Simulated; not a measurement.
Input:

Input:
```yaml
crystal:
  periodic: [false, false, false]
  atoms:
    - {symbol: C, position_ang: [-0.05249934, 0.66361634, -0.00082491]}
    - {symbol: O, position_ang: [-0.03987542, -0.75703536, 0.00178984]}
    - {symbol: H, position_ang: [-1.09784462, 0.96908472, 0.00748358]}
    - {symbol: H, position_ang: [0.87401456, -1.05773522, -0.00540936]}
    - {symbol: H, position_ang: [0.43649641, 1.08332517, 0.88540014]}
    - {symbol: H, position_ang: [0.42133308, 1.07991017, -0.89684359]}
basis:
  gaussian:
    orbitals: def2-TZVP
hamiltonian:
  xc: {name: r2SCAN}
relax: {f_tol: 0.003, max_steps: 100}
```

Task: Predict the final energy.

Result: -115.70292 Eh (r2SCAN/def2-TZVP). The basis has 86 functions.
